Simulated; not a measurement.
## Nudged elastic band run: FH8NSi

Input file:

```yaml
crystal:
  periodic: [false, false, false]
  atoms:
    - { symbol: Si, position_ang: [-0.714156, 0.860383, -1.69944] }
    - { symbol: H, position_ang: [-0.210255, -0.48606, -1.250569] }
    - { symbol: H, position_ang: [-1.082859, 0.704983, -3.154256] }
    - { symbol: H, position_ang: [0.370419, 1.880655, -1.591147] }
    - { symbol: H, position_ang: [-1.941973, 1.233185, -0.936171] }
    - { symbol: H, position_ang: [0.318329, 0.287535, 1.406366] }
    - { symbol: F, position_ang: [0.008394, 1.229959, 1.217751] }
    - { symbol: H, position_ang: [0.594067, -1.552945, 0.562783] }
    - { symbol: "N", position_ang: [0.753497, -1.206109, 1.505145] }
    - { symbol: H, position_ang: [1.735544, -1.262044, 1.758901] }
    - { symbol: H, position_ang: [0.168991, -1.689441, 2.180937] }
magnetization:
  spin_polarized: true
basis:
  gaussian: { orbitals: "6-31G" }
hamiltonian:
  xc: b3lyp
  dispersion: d4
neb:
  order_check: false
  images: 5
  f_tol: 0.05
  max_iterations: 60
  final_atoms:
    - { symbol: Si, position_ang: [-0.72424796, 1.21124785, -0.68157893] }
    - { symbol: H, position_ang: [0.97090648, -2.16891042, -1.62163698] }
    - { symbol: H, position_ang: [-1.4985367, -0.05388583, -0.85452146] }
    - { symbol: H, position_ang: [0.70095349, 1.11269705, -1.11656374] }
    - { symbol: H, position_ang: [-1.39208886, 2.28501469, -1.50260003] }
    - { symbol: H, position_ang: [0.10867001, 0.20742443, 1.81839079] }
    - { symbol: F, position_ang: [-0.85721523, 1.8186087, 0.92206648] }
    - { symbol: H, position_ang: [0.77435853, -1.6917655, -1.08501738] }
    - { symbol: "N", position_ang: [0.46358179, -0.58849943, 1.30354691] }
    - { symbol: H, position_ang: [1.4706034, -0.67577238, 1.31849011] }
    - { symbol: H, position_ang: [-0.01698696, -1.45605816, 1.49972424] }
  initial_path:
    images:
      - { positions_ang: [[-0.714156, 0.860383, -1.69944], [-0.210255, -0.48606, -1.250569], [-1.082859, 0.704983, -3.154256], [0.370419, 1.880655, -1.591147], [-1.941973, 1.233185, -0.936171], [0.318329, 0.287535, 1.406366], [0.008394, 1.229959, 1.217751], [0.594067, -1.552945, 0.562783], [0.753497, -1.206109, 1.505145], [1.735544, -1.262044, 1.758901], [0.168991, -1.689441, 2.180937]] }
      - { positions_ang: [[-0.6812644, 0.87917212, -1.55457408], [-0.12964093, -0.58145812, -1.09493151], [-1.01819735, 0.60718333, -2.98118071], [0.40980518, 1.86757727, -1.5448236], [-1.94202996, 1.23204806, -0.87763398], [0.3058517, 0.26166074, 1.35580524], [-0.04280294, 1.21064948, 1.03361141], [0.51822997, -1.41431758, 0.39726437], [0.72800573, -1.1571103, 1.45995841], [1.70819884, -1.23710193, 1.69854039], [0.14384217, -1.66820207, 2.10826407]] }
      - { positions_ang: [[-0.64837281, 0.89796123, -1.40970817], [-0.04902685, -0.67685623, -0.93929403], [-0.9535357, 0.50938366, -2.80810543], [0.44919135, 1.85449953, -1.4985002], [-1.94208692, 1.23091112, -0.81909696], [0.2933744, 0.23578648, 1.30524447], [-0.09399989, 1.19133995, 0.84947182], [0.44239294, -1.27569015, 0.23174575], [0.70251447, -1.10811159, 1.41477182], [1.68085368, -1.21215987, 1.63817978], [0.11869334, -1.64696313, 2.03559115]] }
      - { positions_ang: [[-0.61548121, 0.91675035, -1.26484225], [0.03158722, -0.77225435, -0.78365654], [-0.88887405, 0.41158398, -2.63503014], [0.48857753, 1.8414218, -1.4521768], [-1.94214388, 1.22977418, -0.76055994], [0.2808971, 0.20991222, 1.25468371], [-0.14519683, 1.17203043, 0.66533222], [0.3665559, -1.13706273, 0.06622712], [0.6770232, -1.05911289, 1.36958524], [1.65350852, -1.1872178, 1.57781917], [0.0935445, -1.6257242, 1.96291822]] }
      - { positions_ang: [[-0.65173679, 1.01491618, -1.07042115], [0.34469364, -1.23780637, -1.06298335], [-1.09209493, 0.25642738, -2.04152725], [0.55936952, 1.59851355, -1.34030578], [-1.75879221, 1.58152102, -1.00790664], [0.22348807, 0.20908296, 1.44258607], [-0.3825363, 1.38755652, 0.75091031], [0.50249011, -1.32196366, -0.31752105], [0.60587606, -0.90224174, 1.34757246], [1.59254014, -1.01673599, 1.49137615], [0.05670068, -1.56916885, 1.80852022]] }
      - { positions_ang: [[-0.68799237, 1.11308202, -0.87600004], [0.65780006, -1.7033584, -1.34231016], [-1.29531582, 0.10127077, -1.44802436], [0.6301615, 1.3556053, -1.22843476], [-1.57544053, 1.93326786, -1.25525333], [0.16607904, 0.2082537, 1.63048843], [-0.61987576, 1.60308261, 0.83648839], [0.63842432, -1.50686458, -0.70126921], [0.53472893, -0.74537058, 1.32555968], [1.53157177, -0.84625419, 1.40493313], [0.01985686, -1.51261351, 1.65412223]] }
      - { positions_ang: [[-0.72424796, 1.21124785, -0.68157893], [0.97090648, -2.16891042, -1.62163698], [-1.4985367, -0.05388583, -0.85452146], [0.70095349, 1.11269705, -1.11656374], [-1.39208886, 2.28501469, -1.50260003], [0.10867001, 0.20742443, 1.81839079], [-0.85721523, 1.8186087, 0.92206648], [0.77435853, -1.6917655, -1.08501738], [0.46358179, -0.58849943, 1.30354691], [1.4706034, -0.67577238, 1.31849011], [-0.01698696, -1.45605816, 1.49972424]] }
```

Launched with:

```bash
$ dft run input.yaml --threads 1 --pin off --max-ram 2048MiB --backend cpu --events-out ev --progress --plain --runs-dir out
```

Output, in part (warnings, iteration lines, the closing report on the highest movable image, with atoms numbered from 0):

```
NEB end point (image 0): max|allowed force component| = 1.134e-2 eV/Å (the criterion of neb.relax_end_points is 1.000e-2)
NEB end point (image 6): max|allowed force component| = 1.169e-2 eV/Å (the criterion of neb.relax_end_points is 1.000e-2)
NEB iter   1: max|band force component| = 6.718e0 eV/Å  barrier→ = 3.7058 eV  barrier← = 3.9367 eV  Δτ_max = 0.1969 Å  (168 SCF iters)
NEB iter   2: max|band force component| = 3.040e0 eV/Å  barrier→ = 1.7820 eV  barrier← = 2.0128 eV  Δτ_max = 0.1983 Å  (136 SCF iters)
NEB iter   3: max|band force component| = 2.526e0 eV/Å  barrier→ = 1.6088 eV  barrier← = 1.8396 eV  Δτ_max = 0.1975 Å  (133 SCF iters)
NEB iter   4: max|band force component| = 3.675e0 eV/Å  barrier→ = 1.5828 eV  barrier← = 1.8136 eV  Δτ_max = 0.1001 Å  (128 SCF iters)
NEB iter   5: max|band force component| = 1.883e0 eV/Å  barrier→ = 1.2124 eV  barrier← = 1.4432 eV  Δτ_max = 0.0993 Å  (121 SCF iters)
NEB iter   6: max|band force component| = 1.452e0 eV/Å  barrier→ = 1.0198 eV  barrier← = 1.2506 eV  Δτ_max = 0.1012 Å  (122 SCF iters)
NEB iter   7: max|band force component| = 1.267e0 eV/Å  barrier→ = 1.0480 eV  barrier← = 1.2788 eV  Δτ_max = 0.1002 Å  (123 SCF iters)
NEB iter   8: max|band force component| = 2.447e0 eV/Å  barrier→ = 1.2369 eV  barrier← = 1.4677 eV  Δτ_max = 0.0497 Å  (121 SCF iters)
NEB iter   9: max|band force component| = 8.400e-1 eV/Å  barrier→ = 1.1432 eV  barrier← = 1.3740 eV  Δτ_max = 0.0981 Å  (117 SCF iters)
NEB iter  10: max|band force component| = 3.694e-1 eV/Å  barrier→ = 1.1347 eV  barrier← = 1.3655 eV  CI = image 2  Δτ_max = 0.2000 Å  (113 SCF iters)
NEB iter  11: max|band force component| = 4.998e-1 eV/Å  barrier→ = 1.1194 eV  barrier← = 1.3502 eV  CI = image 2  Δτ_max = 0.1003 Å  (117 SCF iters)
NEB iter  12: max|band force component| = 3.202e-1 eV/Å  barrier→ = 1.0740 eV  barrier← = 1.3048 eV  CI = image 2  Δτ_max = 0.1005 Å  (117 SCF iters)
NEB iter  13: max|band force component| = 3.003e-1 eV/Å  barrier→ = 1.0619 eV  barrier← = 1.2927 eV  CI = image 2  Δτ_max = 0.0510 Å  (114 SCF iters)
NEB iter  14: max|band force component| = 2.817e-1 eV/Å  barrier→ = 1.0467 eV  barrier← = 1.2775 eV  CI = image 2  Δτ_max = 0.0500 Å  (118 SCF iters)
NEB iter  15: max|band force component| = 9.719e-2 eV/Å  barrier→ = 1.0435 eV  barrier← = 1.2743 eV  CI = image 2  Δτ_max = 0.0364 Å  (118 SCF iters)
NEB iter  16: max|band force component| = 8.960e-2 eV/Å  barrier→ = 1.0412 eV  barrier← = 1.2720 eV  CI = image 2  Δτ_max = 0.0182 Å  (112 SCF iters)
NEB iter  17: max|band force component| = 6.820e-2 eV/Å  barrier→ = 1.0396 eV  barrier← = 1.2704 eV  CI = image 2  Δτ_max = 0.0182 Å  (105 SCF iters)
NEB iter  18: max|band force component| = 8.305e-2 eV/Å  barrier→ = 1.0396 eV  barrier← = 1.2704 eV  CI = image 2  Δτ_max = 0.0181 Å  (104 SCF iters)
NEB iter  19: max|band force component| = 8.261e-2 eV/Å  barrier→ = 1.0393 eV  barrier← = 1.2701 eV  CI = image 2  Δτ_max = 0.0182 Å  (104 SCF iters)
NEB iter  20: max|band force component| = 5.977e-2 eV/Å  barrier→ = 1.0388 eV  barrier← = 1.2696 eV  CI = image 2  Δτ_max = 0.0182 Å  (103 SCF iters)
NEB iter  21: max|band force component| = 5.021e-2 eV/Å  barrier→ = 1.0389 eV  barrier← = 1.2697 eV  CI = image 2  Δτ_max = 0.0182 Å  (104 SCF iters)
NEB iter  22: max|band force component| = 3.032e-2 eV/Å  barrier→ = 1.0386 eV  barrier← = 1.2694 eV  CI = image 2  Δτ_max = 0.0103 Å  (106 SCF iters)
NEB iter  23: max|band force component| = 2.230e-2 eV/Å  barrier→ = 1.0385 eV  barrier← = 1.2693 eV  CI = image 2  Δτ_max = 0.0000 Å  (148 SCF iters)
Total energy: -12212.31711303 eV, -448.7943760980 hartree
Atom 0 at    -0.611052     0.935017    -1.181044 Å, force     0.004591     0.013103    -0.007778 eV/Å
Atom 1 at     0.408026    -0.440131    -0.860968 Å, force    -0.009304     0.005989    -0.011981 eV/Å
Atom 2 at    -1.416877     0.052200    -2.117072 Å, force     0.009481    -0.009772     0.004033 eV/Å
Atom 3 at     0.567389     1.579680    -1.886715 Å, force     0.001459    -0.003211    -0.007243 eV/Å
Atom 4 at    -1.551382     2.130654    -1.053537 Å, force    -0.000487    -0.000799     0.002938 eV/Å
Atom 5 at     0.035895    -0.228935     1.455008 Å, force     0.011249    -0.022854     0.009983 eV/Å
Atom 6 at    -0.736057     0.853997     0.668522 Å, force    -0.005969     0.001406     0.014102 eV/Å
Atom 7 at     0.721600    -0.967751     0.214713 Å, force    -0.000275    -0.003421    -0.009257 eV/Å
Atom 8 at     0.692320    -1.060545     1.345275 Å, force    -0.001933     0.010584    -0.003506 eV/Å
Atom 9 at     1.607621    -0.911484     1.767326 Å, force    -0.000597     0.006077     0.004969 eV/Å
Atom 10 at     0.282516    -1.942601     1.648793 Å, force    -0.008214     0.002899     0.003740 eV/Å
Dipole moment:     0.663949    -0.969020     0.945967 e Å
```

The run converged. The band force fell under the threshold earlier too, but the program's further tests of the path sent the band on. A vibrational analysis at the climbing image gives one clearly imaginary mode, 517i cm⁻¹: a first-order saddle point. The orbitals stay closed-shell, which can raise the energy where a bond breaks towards radicals; this wasn't checked here. Limits of this set-up: no polarisation functions.

Final band (atoms are numbered from 1 in the order of the input):

| image | path coordinate (Å) | energy (kJ/mol) | Si1–H2 (Å) | H6–F7 (Å) | H8–N9 (Å) |
| --- | --- | --- | --- | --- | --- |
| 0 | 0.00 | 0.0 | 1.51 | 1.01 | 1.02 |
| 1 | 1.44 | 17.3 | 1.50 | 1.02 | 1.02 |
| 2 | 2.89 | 100.2 | 1.74 | 1.55 | 1.13 |
| 3 | 3.91 | 9.2 | 2.53 | 1.87 | 1.90 |
| 4 | 4.94 | -12.6 | 3.26 | 2.00 | 2.32 |
| 5 | 5.96 | -18.4 | 3.65 | 2.02 | 2.45 |
| 6 | 6.98 | -22.3 | 3.90 | 2.08 | 2.65 |

The run took 2.5 min on 1 thread of AMD EPYC 9R45 96-Core Processor (Zen 5), with other jobs on the host, peak memory 0.16 GiB.
